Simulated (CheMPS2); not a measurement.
**S2O (Disulfur monoxide) at DMRG/ANO-RCC-MB**

What is the vertical ionisation energy of S2O (Disulfur monoxide) at DMRG/ANO-RCC-MB? 

The results are computed with CheMPS2 1.8.12.

3 further runs of the same task are left out: 3 set aside as unsound or not needed.

### Step 1. The system as given

S2O has 3 atoms, charge 0, and is taken as a singlet. SMILES: `O=S=S`. Geometry: relaxed at PBE0-D4/def2-TZVP.

Bond lengths: O1–S2 1.453 Å, S2–S3 1.880 Å. Angles: O1–S2–S3 117.8°.

### Step 2. The energy at DMRG/ANO-RCC-MB

integrals.py

```python
from pyscf import ao2mo, cc, dft, gto, mcscf, mp, scf
from pyscf.tools import fcidump

mol = gto.M(atom="mol.xyz", basis="ano-rcc-mb", spin=0, verbose=4)
print("basis functions          = %d" % (mol.nao))
mf = scf.RHF(mol)
mf.conv_tol = 1e-10
mf.max_cycle = 200
mf.kernel()
if not mf.converged:
    mf = mf.newton().run(mf.mo_coeff, mf.mo_occ)
print("E(HF)                    = %.10f" % (mf.e_tot))
ref = mf
pt = mp.MP2(ref, frozen=11).run()
mycc = cc.CCSD(ref, frozen=11)
mycc.max_cycle = 150
mycc.kernel()
print("E(MP2)                   = %.10f" % (pt.e_tot))
if mycc.converged:
    print("E(CCSD)                  = %.10f" % (mycc.e_tot))
    print(f"CCSD(T) total energy     = {mycc.e_tot + mycc.ccsd_t():.10f}")
    print(f"T1                       = {mycc.get_t1_diagnostic():.4f}")
ks = dft.RKS(mol, xc="r2scan").set(conv_tol=1e-9, verbose=3).run()
if ks.converged:
    print(f"E(r2SCAN)                = {ks.e_tot:.8f}")
ks = dft.RKS(mol, xc="hse06").set(conv_tol=1e-9, verbose=3).run()
if ks.converged:
    print(f"E(HSE06)                 = {ks.e_tot:.8f}")
ks = dft.RKS(mol, xc="bhandhlyp").set(conv_tol=1e-9, verbose=3).run()
if ks.converged:
    print("E(BHLYP)                 = %.8f" % (ks.e_tot))
ks = dft.RKS(mol, xc="m062x").set(conv_tol=1e-9, verbose=3).run()
if ks.converged:
    print("E(M06-2X)                = %.8f" % (ks.e_tot))
ks = dft.RKS(mol, xc="blyp").set(conv_tol=1e-9, verbose=3).run()
if ks.converged:
    print(f"E(BLYP)                  = {ks.e_tot:.8f}")
occ_no, mo = mcscf.addons.make_natural_orbitals(mp.MP2(mf, frozen=11).run())
mf.mo_coeff = mo
cas = mcscf.CASCI(mf, 12, 18)
h1, ecore = cas.get_h1eff()
fcidump.from_integrals("FCIDUMP", h1, cas.get_h2eff(), 12, 18, nuc=ecore, ms=0)
ci = mcscf.CASCI(mf, 12, (9, 9))
ci.fix_spin_(ss=0)
ci.fcisolver.conv_tol = 1e-10
ci.fcisolver.max_cycle = 200
ci.kernel()
print("exact diagonalisation    = %.10f" % (ci.e_tot))
```

dmrg.input

```
FCIDUMP = FCIDUMP
GROUP = 0
MULTIPLICITY = 1
NELECTRONS = 18
IRREP = 0
EXCITATION = 0
SWEEP_STATES = 25, 50, 75, 100, 100
SWEEP_ENERGY_CONV = 1e-05, 1e-05, 1e-05, 1e-05, 1e-07
SWEEP_MAX_SWEEPS = 2, 4, 4, 2, 6
SWEEP_NOISE_PREFAC = 0.5, 0.05, 0.05, 0.005, 0.0
SWEEP_DVDSON_RTOL = 1e-04, 1e-04, 1e-04, 1e-04, 1e-05
NOCC = 0
NACT = 12
NVIR = 0
MOLCAS_FIEDLER = TRUE
PRINT_CORR = TRUE
TMP_FOLDER = .
```

Started as:

```sh
$ python integrals.py && chemps2 --file=dmrg.input
```

Standard output:

```text
$ python integrals.py

[INPUT] verbose = 4
[INPUT] num. atoms = 3
[INPUT] num. electrons = 40
[INPUT] charge = 0
[INPUT] spin (= nelec alpha-beta = 2S) = 0
[INPUT] symmetry False subgroup None
[INPUT] Mole.unit = angstrom
[INPUT] Symbol           X                Y                Z      unit          X                Y                Z       unit  Magmom
[INPUT]  1 O      0.451630000000   1.204020000000   0.493170000000 AA    0.853457009637   2.275268048499   0.931956232852 Bohr   0.0
[INPUT]  2 S      0.529120000000  -0.205510000000   0.148940000000 AA    0.999891887030  -0.388357615859   0.281455808993 Bohr   0.0
[INPUT]  3 S     -0.980740000000  -0.998510000000  -0.642110000000 AA   -1.853329999406  -1.886910432639  -1.213412041844 Bohr   0.0

nuclear repulsion = 142.34172430843
number of shells = 6
number of NR pGTOs = 147
number of NR cGTOs = 23
basis = ano-rcc-mb
ecp = {}
CPU time:         0.76
basis functions          = 23

******** <class 'pyscf.scf.hf.RHF'> ********
method = RHF
initial guess = minao
damping factor = 0
level_shift factor = 0
DIIS = <class 'pyscf.scf.diis.CDIIS'>
diis_start_cycle = 1
diis_space = 8
diis_damp = 0
SCF conv_tol = 1e-10
SCF conv_tol_grad = None
SCF max_cycles = 200
direct_scf = True
direct_scf_tol = 1e-13
chkfile to save SCF result = tmpli9kulbt
max_memory 1800 MB (current use 121 MB)
Set gradient conv threshold to 1e-05
[... 28 lines left out ...]
converged SCF energy = -868.954673209299
[... 45 lines left out ...]
CCSD(T) total energy     = -869.1113084582
[... 32 lines left out ...]
converged SCF energy = -870.656454782493
[... 37 lines left out ...]
sorting_mo_energy = False
[... 78 lines left out ...]
***     Maximum discarded weight = 0
[... 32 lines left out ...]
***     Minimum energy           = -869.111902693933
[... 7 lines left out ...]
***     Maximum discarded weight = 0.000116846361242972
[... 14 lines left out ...]
***     Maximum discarded weight = 3.42426950834639e-06
[... 13 lines left out ...]
***     Minimum energy           = -869.113400785708
[... 7 lines left out ...]
***     Maximum discarded weight = 9.83633925962801e-06
[... 13 lines left out ...]
***     Minimum energy           = -869.113405111715
[... 14 lines left out ...]
***     Minimum energy           = -869.113444858643
[... 7 lines left out ...]
***     Maximum discarded weight = 1.57096918083487e-06
[... 13 lines left out ...]
***     Minimum energy           = -869.113469515477
[... 14 lines left out ...]
***     Minimum energy           = -869.113473818939
[... 7 lines left out ...]
***     Maximum discarded weight = 6.90897072936325e-08
[... 14 lines left out ...]
***     Maximum discarded weight = 5.41754554936614e-08
[... 14 lines left out ...]
***     Maximum discarded weight during the last sweep     = 5.41344054315207e-08
[... 61 lines left out ...]
   Columns 1 to 8

    0.002100    0.000127    0.000161    0.000041    0.000101    0.000154    0.000129    0.000050
    0.000127    0.003126    0.000070    0.000172    0.000143    0.000069    0.000107    0.000205
    0.000161    0.000070    0.004730    0.000144    0.000415    0.000584    0.000155    0.000461
[... 8 lines of this table left out ...]
   -0.001314   -0.001219   -0.002341   -0.008603   -0.007227   -0.007980   -0.034584   -0.022485

   Columns 9 to 12

    0.000115   -0.000802   -0.000862   -0.001314
    0.000177   -0.001178   -0.001797   -0.001219
    0.000368   -0.002035   -0.002710   -0.002341
[... 8 lines of this table left out ...]
   -0.016498    0.023872    0.011194    0.067185

--------------------------------------------------------
Singlet diradical correlation function = < d_i,up d_j,down > + < d_i,down d_j,up > - < d_i,up > * < d_j,down > - < d_i,down > * < d_j,up >
Hamiltonian index order is used!

   Columns 1 to 8

   -0.000000    0.000124    0.000158    0.000038    0.000077    0.000093    0.000143    0.000044
    0.000124   -0.000001    0.000067    0.000169    0.000131    0.000045    0.000106    0.000160
    0.000158    0.000067   -0.000003    0.000127    0.000381    0.000207    0.000147    0.000229
[... 8 lines of this table left out ...]
    0.000206    0.000410    0.000655    0.004988    0.003022    0.002673    0.019846    0.012211

   Columns 9 to 12

    0.000122    0.000240    0.000235    0.000206
    0.000224    0.000371    0.000614    0.000410
    0.000190    0.000470    0.001218    0.000655
[... 8 lines of this table left out ...]
    0.005657    0.012258    0.006825   -0.000833

--------------------------------------------------------
Two-orbital mutual information = 0.5 * ( s1(i) + s1(j) - s2(i,j) ) * ( 1 - delta(i,j) )
Hamiltonian index order is used!

   Columns 1 to 8

    0           0.000486    0.000616    0.000324    0.000393    0.000257    0.000692    0.000320
    0.000486    0           0.000362    0.000660    0.000583    0.000243    0.000633    0.000564
    0.000616    0.000362    0           0.000483    0.001959    0.000626    0.000725    0.000646
[... 8 lines of this table left out ...]
    0.001752    0.001393    0.002470    0.015189    0.007229    0.005425    0.054396    0.034930

   Columns 9 to 12

    0.000282    0.000655    0.000982    0.001752
    0.000691    0.001097    0.002701    0.001393
    0.000476    0.001340    0.003355    0.002470
[... 8 lines of this table left out ...]
    0.014605    0.019787    0.009243    0

--------------------------------------------------------
```

Wall time 33 s (1 thread of Arm Neoverse V1, shared host); peak memory 0.2 GiB.

### Step 3. The doublet cation: a single-point energy at DMRG/ANO-RCC-MB

prepare.py

```python
from pyscf import ao2mo, cc, dft, gto, mcscf, mp, scf
from pyscf.tools import fcidump

mol = gto.M(atom="mol.xyz", basis="ano-rcc-mb", charge=1, spin=1, verbose=3, max_memory=2000)
print("basis functions = %d" % (mol.nao))
mf = scf.ROHF(mol)
mf.conv_tol = 1e-10
mf.max_cycle = 200
mf.kernel()
if not mf.converged:
    mf = mf.newton().run(mf.mo_coeff, mf.mo_occ)
print(f"SCF energy = {mf.e_tot:.10f}")
# single-reference ladder for comparison
ref = scf.UHF(mol).run(mf.make_rdm1(), conv_tol=1e-10)
pt = mp.MP2(ref, frozen=11).run()
mycc = cc.CCSD(ref, frozen=11)
mycc.max_cycle = 150
mycc.kernel()
print(f"E(MP2) = {pt.e_tot:.10f}")
if mycc.converged:
    print(f"E(CCSD) = {mycc.e_tot:.10f}")
    print("CCSD(T) total energy = %.10f" % (mycc.e_tot + mycc.ccsd_t()))
# a few density functionals on the same geometry and basis
ks = dft.UKS(mol, xc="r2scan").set(conv_tol=1e-9, verbose=3).run(mf.make_rdm1())
if ks.converged:
    print(f"E(r2SCAN) = {ks.e_tot:.8f}")
ks = dft.UKS(mol, xc="hse06").set(conv_tol=1e-9, verbose=3).run(mf.make_rdm1())
if ks.converged:
    print("E(HSE06) = %.8f" % (ks.e_tot))
ks = dft.UKS(mol, xc="bhandhlyp").set(conv_tol=1e-9, verbose=3).run(mf.make_rdm1())
if ks.converged:
    print("E(BHLYP) = %.8f" % (ks.e_tot))
ks = dft.UKS(mol, xc="m062x").set(conv_tol=1e-9, verbose=3).run(mf.make_rdm1())
if ks.converged:
    print("E(M06-2X) = %.8f" % (ks.e_tot))
ks = dft.UKS(mol, xc="blyp").set(conv_tol=1e-9, verbose=3).run(mf.make_rdm1())
if ks.converged:
    print(f"E(BLYP) = {ks.e_tot:.8f}")
# CCSD natural orbitals
occ_no, mo = mcscf.addons.make_natural_orbitals(cc.CCSD(mf.to_uhf(), frozen=11).run())
mf.mo_coeff = mo
# write the integrals of the correlated orbitals
cas = mcscf.CASCI(mf, 12, 17)
h1, ecore = cas.get_h1eff()
fcidump.from_integrals("FCIDUMP", h1, cas.get_h2eff(), 12, 17, nuc=ecore, ms=1)
# exact diagonalisation in the same space
ci = mcscf.CASCI(mf, 12, (9, 8))
ci.fix_spin_(ss=0.75)
ci.fcisolver.conv_tol = 1e-10
ci.fcisolver.max_cycle = 200
ci.kernel()
print("E(FCI) = %.10f" % (ci.e_tot))
```

chemps2.input

```
FCIDUMP = FCIDUMP
GROUP = 0
MULTIPLICITY = 2
NELECTRONS = 17
IRREP = 0
EXCITATION = 0
SWEEP_STATES = 25, 50, 75, 100, 100
SWEEP_ENERGY_CONV = 1e-04, 1e-04, 1e-04, 1e-04, 1e-06
SWEEP_MAX_SWEEPS = 4, 4, 2, 4, 6
SWEEP_NOISE_PREFAC = 0.5, 0.05, 0.05, 0.005, 0.0
SWEEP_DVDSON_RTOL = 3e-05, 3e-05, 3e-05, 3e-05, 3e-06
NOCC = 0
NACT = 12
NVIR = 0
MOLCAS_FIEDLER = TRUE
PRINT_CORR = TRUE
TMP_FOLDER = .
```

Started as:

```sh
$ python prepare.py && chemps2 --file=chemps2.input
```

Standard output:

```text
$ python prepare.py
basis functions = 23
converged SCF energy = -868.568879104944
SCF energy = -868.5688791049
converged SCF energy = -868.56964031683  <S^2> = 0.75890658  2S+1 = 2.0088868
E(UMP2) = -868.700741418566  E_corr = -0.131101101735973
E(SCS-UMP2) = -868.699575133413  E_corr = -0.129934816582377
E(UCCSD) = -868.7173358189892  E_corr = -0.1476955021589049
E(MP2) = -868.7007414186
E(CCSD) = -868.7173358190
UCCSD(T) correction = -0.0105236384979424
CCSD(T) total energy = -868.7278594575
converged SCF energy = -870.219458597515  <S^2> = 0.78046034  2S+1 = 2.0302319
E(r2SCAN) = -870.21945860
converged SCF energy = -869.984157963343  <S^2> = 0.92994384  2S+1 = 2.1725044
E(HSE06) = -869.98415796
converged SCF energy = -870.228598861056  <S^2> = 0.76888395  2S+1 = 2.0187956
E(BHLYP) = -870.22859886
SCF not converged.
SCF energy = -870.237270110132 after 50 cycles  <S^2> = 0.84186923  2S+1 = 2.0898509
converged SCF energy = -870.337871779949  <S^2> = 0.75442687  2S+1 = 2.004422
E(BLYP) = -870.33787178
E(UCCSD) = -868.7172906300866  E_corr = -0.1484115251430949
CASCI E = -868.733170206726  E(CI) = -64.9836460713100  S^2 = 0.7500000
E(FCI) = -868.7331702067

$ chemps2 --file=chemps2.input

Running chemps2 version 1.8.12 () with the following options:

   FCIDUMP            = FCIDUMP
   GROUP              = c1
   MULTIPLICITY       = 2
   NELECTRONS         = 17
   IRREP              = A
   EXCITATION         = 0
   SWEEP_STATES       = [ 25 ; 50 ; 75 ; 100 ; 100 ]
   SWEEP_ENERGY_CONV  = [ 0.0001 ; 0.0001 ; 0.0001 ; 0.0001 ; 1e-06 ]
   SWEEP_MAX_SWEEPS   = [ 4 ; 4 ; 2 ; 4 ; 6 ]
   SWEEP_NOISE_PREFAC = [ 0.5 ; 0.05 ; 0.05 ; 0.005 ; 0 ]
[... 45 lines left out ...]
***     Minimum energy           = -868.568689312649
[... 26 lines left out ...]
***     Maximum discarded weight = 0.000728001816255588
[... 13 lines left out ...]
***     Minimum energy           = -868.727423023422
[... 8 lines left out ...]
***     Maximum discarded weight = 0.000589693410908355
[... 13 lines left out ...]
***     Minimum energy           = -868.728188007082
[... 7 lines left out ...]
***     Maximum discarded weight = 0.000590557846300735
[... 14 lines left out ...]
***     Maximum discarded weight = 4.82616273270379e-05
[... 13 lines left out ...]
***     Minimum energy           = -868.732400651021
[... 7 lines left out ...]
***     Maximum discarded weight = 0.000246173168268599
[... 14 lines left out ...]
***     Maximum discarded weight = 4.87275591556448e-05
[... 13 lines left out ...]
***     Minimum energy           = -868.732963169617
[... 7 lines left out ...]
***     Maximum discarded weight = 7.59624899038674e-05
[... 14 lines left out ...]
***     Maximum discarded weight = 1.37257415134935e-05
[... 13 lines left out ...]
***     Minimum energy           = -868.733096439118
[... 7 lines left out ...]
***     Maximum discarded weight = 1.8115637393074e-05
[... 14 lines left out ...]
***     Maximum discarded weight = 1.81164993762031e-05
[... 14 lines left out ...]
***     Maximum discarded weight during the last sweep     = 1.81231560016112e-05
[... 61 lines left out ...]
   Columns 1 to 8

    0.003691    0.000124    0.000295    0.000224    0.000216    0.000104    0.000145    0.000205
    0.000124    0.005122    0.000394    0.000205    0.000204    0.000547    0.000198    0.000745
    0.000295    0.000394    0.019268    0.000980    0.001785    0.002549   -0.000138    0.004404
[... 8 lines of this table left out ...]
   -0.001049   -0.002863   -0.006685   -0.006004   -0.005865   -0.032629   -0.008445   -0.012354

   Columns 9 to 12

   -0.000859   -0.001033   -0.002063   -0.001049
   -0.000751   -0.002089   -0.001836   -0.002863
   -0.008114   -0.010044   -0.004694   -0.006685
[... 8 lines of this table left out ...]
   -0.002896    0.017374    0.008697    0.052719

--------------------------------------------------------
Singlet diradical correlation function = < d_i,up d_j,down > + < d_i,down d_j,up > - < d_i,up > * < d_j,down > - < d_i,down > * < d_j,up >
Hamiltonian index order is used!

   Columns 1 to 8

   -0.000001    0.000115    0.000267    0.000212    0.000191    0.000087    0.000110    0.000143
    0.000115   -0.000004    0.000388    0.000205    0.000099    0.000444    0.000167    0.000534
    0.000267    0.000388   -0.000076    0.000823    0.000822    0.001439    0.000342    0.001804
[... 8 lines of this table left out ...]
    0.000212    0.000648    0.001727    0.002038    0.001888    0.014700    0.002944    0.003183

   Columns 9 to 12

   -0.000282    0.000193    0.000234    0.000212
   -0.000357    0.000445    0.000742    0.000648
   -0.003904    0.001572    0.001470    0.001727
[... 8 lines of this table left out ...]
   -0.001466    0.007863    0.005207   -0.000468

--------------------------------------------------------
Two-orbital mutual information = 0.5 * ( s1(i) + s1(j) - s2(i,j) ) * ( 1 - delta(i,j) )
Hamiltonian index order is used!

   Columns 1 to 8

    0           0.000361    0.000726    0.000645    0.000356    0.000257    0.000333    0.000180
    0.000361    0           0.001176    0.000532    0.000258    0.001095    0.000221    0.000852
    0.000726    0.001176    0           0.003739    0.001642    0.002221    0.002806    0.003047
[... 8 lines of this table left out ...]
    0.000900    0.003356    0.006964    0.004872    0.003805    0.045943    0.004001    0.005512

   Columns 9 to 12

    0.001290    0.000522    0.002194    0.000900
    0.000881    0.001321    0.001688    0.003356
    0.009418    0.006499    0.003426    0.006964
[... 8 lines of this table left out ...]
    0.011668    0.009934    0.006536    0

--------------------------------------------------------
```

Run time: 77 s. Hardware: 1 thread of Arm Neoverse V1, shared host; peak memory 0.2 GiB.

### Step 4. What came out

At DMRG/ANO-RCC-MB, 11 core orbitals frozen:

| quantity | value |
| --- | --- |
| run 1, DMRG/ANO-RCC-MB: total energy | -869.11348 Eh |
| run 1, DMRG/ANO-RCC-MB: T1 diagnostic of the CCSD step | 0.031 |
| doublet cation: total energy | -868.73310 Eh |
| vertical ionisation energy (to the doublet cation) | 10.351 eV |

**Reading.** Removing an electron at fixed nuclei costs 10.35 eV (999 kJ/mol). In a minimal basis such a difference can be off by several eV, whatever the method. The T1 diagnostic (run 1, DMRG/ANO-RCC-MB) of 0.031 is above the customary mark for such species, so a single reference may not serve. The basis (run 1, DMRG/ANO-RCC-MB) was made for a relativistic Hamiltonian, but the run is non-relativistic. The basis (doublet cation) was made for a relativistic Hamiltonian, but the run is non-relativistic.
